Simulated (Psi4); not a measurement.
# B3LYP/6-311++G(2d,2p) (sweep point 8) run of CH2F2 (difluoromethane)

Aim: the vertical ionisation energy of CH2F2 (difluoromethane) at B3LYP/6-311++G(2d,2p) (sweep point 8), from 2 runs. 

The calculation is run with Psi4 1.11.

### Step 1. The system as given

CH2F2 has 5 atoms, charge 0, and is taken as a singlet. As SMILES, `FCF`. The coordinates come from a PBE0-D4/def2-TZVP relaxation.

Bond lengths: F1–C2 1.351 Å, C2–F3 1.351 Å, C2–H4 1.093 Å, C2–H5 1.094 Å. Angles: F1–C2–F3 108.6°, F1–C2–H4 108.8°, F1–C2–H5 108.8°, F3–C2–H4 108.8°, F3–C2–H5 108.8°, H4–C2–H5 113.0°.

### Step 2. A single-point energy at B3LYP/6-311++G(2d,2p) (sweep point 8)

Input file calc.inp:

```
memory 1600 MB

molecule m {
  F     -2.02824305     0.36131564     1.31959575
  C      0.01908623    -0.03193637    -0.15552446
  F      2.06074634    -0.33863892     1.34775267
  H     -0.26966392    -1.76292550    -1.24627438
  H      0.31237173     1.63310132    -1.34378425
  units bohr
  symmetry c1
}

set basis 6-311++G(2d,2p)
set puream true
set scf_type pk
set dft_radial_points 99
set dft_spherical_points 590

result, w = energy('b3lyp', return_wfn=True)
```

On the command line:

```bash
$ psi4 -i calc.inp -o calc.out -n 1
```

calc.out:

```text
[...]
  Running in c1 symmetry.
[...]
  Nuclear repulsion =   77.468210557766199
[...]
  Multiplicity = 1
[...]
  Nalpha       = 13
  Nbeta        = 13
[...]
    Number of basis functions: 101
[...]
   @RKS iter   1:  -239.00076102710344   -3.17575e-01   4.38080e-03 ADIIS/DIIS
[...]
   @RKS iter   7:  -239.07200695968720   -2.26243e-08   2.86312e-07 DIIS
[...]
    Orbital Energies [Eh]
    ---------------------
    Doubly Occupied:
       1A    -24.699033     2A    -24.699025     3A    -10.339703
       4A     -1.271031     5A     -1.213437     6A     -0.720523
       7A     -0.564099     8A     -0.561890     9A     -0.560934
      10A     -0.439932    11A     -0.429460    12A     -0.419215
      13A     -0.358821
[...]
  @RKS Final Energy:  -239.07200695968720
   => Energetics <=
    Nuclear Repulsion Energy =             77.4682105577661986
    One-Electron Energy =                -484.8007696583046027
    Two-Electron Energy =                 190.1775164435366321
    DFT Exchange-Correlation Energy =     -21.9169643026854395
    Empirical Dispersion Energy =           0.0000000000000000
    VV10 Nonlocal Energy =                  0.0000000000000000
    Total Energy =                       -239.0720069596872008
[...]
 Multipole Moments:
 ------------------------------------------------------------------------------------
     Multipole            Electronic (a.u.)      Nuclear  (a.u.)        Total (a.u.)
 ------------------------------------------------------------------------------------
 L = 1.  Multiply by 2.5417464519 to convert [e a0] to [Debye]
 Dipole X            :         -0.0036041            0.0050676            0.0014636
 Dipole Y            :          0.0531557           -0.0757344           -0.0225787
 Dipole Z            :          1.8346429           -2.6109082           -0.7762653
 Magnitude           :                                                    0.7765950
[...]
```

Wall time 9.3 s (1 thread of Intel Xeon 6975P-C (Granite Rapids), shared host); peak memory 0.66 GiB.

### Step 3. The doublet cation, same level

Input file ch2f2.inp:

```
memory 1.6 GB

molecule {
  1 2
  F     -2.02824305     0.36131564     1.31959575
  C      0.01908623    -0.03193637    -0.15552446
  F      2.06074634    -0.33863892     1.34775267
  H     -0.26966392    -1.76292550    -1.24627438
  H      0.31237173     1.63310132    -1.34378425
  units bohr
  symmetry c1
}

set basis 6-311++G(2d,2p)
set reference uks
set puream true
set scf_type pk
set dft_radial_points 99
set dft_spherical_points 590
set maxiter 150

energy('b3lyp')
```

On the command line:

```bash
$ psi4 ch2f2.inp ch2f2.out -n 1
```

ch2f2.out:

```text
[...]
  Running in c1 symmetry.
[...]
  Nuclear repulsion =   77.468210557766199
[...]
  Multiplicity = 2
[...]
  Nalpha       = 13
  Nbeta        = 12
[...]
    Number of basis functions: 101
[...]
   @UKS iter   1:  -238.57998463720082    1.03202e-01   1.92043e-03 ADIIS/DIIS
[...]
   @UKS iter   9:  -238.59360961772890   -1.00243e-07   4.24116e-07 DIIS
[...]
   @S^2 Observed:                7.535926677E-01
[...]
    Orbital Energies [Eh]
    ---------------------
    Alpha Occupied:
       1A    -25.072154     2A    -25.072151     3A    -10.695020
       4A     -1.623288     5A     -1.566606     6A     -1.069936
       7A     -0.923519     8A     -0.901821     9A     -0.899024
      10A     -0.804417    11A     -0.769403    12A     -0.757052
      13A     -0.724503
    Alpha Virtual:
      14A     -0.225619    15A     -0.219797    16A     -0.194808
      17A     -0.174201    18A     -0.100864    19A     -0.088340
      20A     -0.087475    21A     -0.073647    22A     -0.041273
      23A     -0.036822    24A      0.013980    25A      0.014395
[...]
  @UKS Final Energy:  -238.59360961772890
   => Energetics <=
    Nuclear Repulsion Energy =             77.4682105577661986
    One-Electron Energy =                -475.8840008929762462
    Two-Electron Energy =                 181.3799291990138158
    DFT Exchange-Correlation Energy =     -21.5577484815326876
    Empirical Dispersion Energy =           0.0000000000000000
    VV10 Nonlocal Energy =                  0.0000000000000000
    Total Energy =                       -238.5936096177289016
[...]
 Multipole Moments:
 ------------------------------------------------------------------------------------
     Multipole            Electronic (a.u.)      Nuclear  (a.u.)        Total (a.u.)
 ------------------------------------------------------------------------------------
 L = 1.  Multiply by 2.5417464519 to convert [e a0] to [Debye]
 Dipole X            :         -0.0022885            0.0050676            0.0027792
 Dipole Y            :          0.0344021           -0.0757344           -0.0413323
 Dipole Z            :          1.1842141           -2.6109082           -1.4266941
 Magnitude           :                                                    1.4272954
[...]
```

Run time: 16 s. Hardware: 1 thread of Intel Xeon 6975P-C (Granite Rapids), shared host; peak memory 0.66 GiB.

### Step 4. What came out

Level: B3LYP/6-311++G(2d,2p) (sweep point 8).

| quantity | value |
| --- | --- |
| singlet CH2F2: total energy | -239.07201 Eh |
| singlet CH2F2: dipole moment | 1.97 D |
| singlet CH2F2: HOMO energy | -9.76 eV |
| singlet CH2F2: LUMO energy | -0.18 eV |
| singlet CH2F2: HOMO–LUMO gap | 9.59 eV |
| doublet cation: total energy | -238.59361 Eh |
| doublet cation: HOMO energy (highest over α and β) | -19.71 eV |
| doublet cation: LUMO energy (lowest over α and β) | -16.32 eV |
| doublet cation: ⟨S²⟩ | 0.754 |
| vertical ionisation energy (to the doublet cation) | 13.018 eV |

What this shows: The vertical ionisation energy comes to 13.02 eV (300 kcal/mol). −ε(HOMO) before ionisation, 9.76 eV, is 3.25 eV below this ionisation energy.
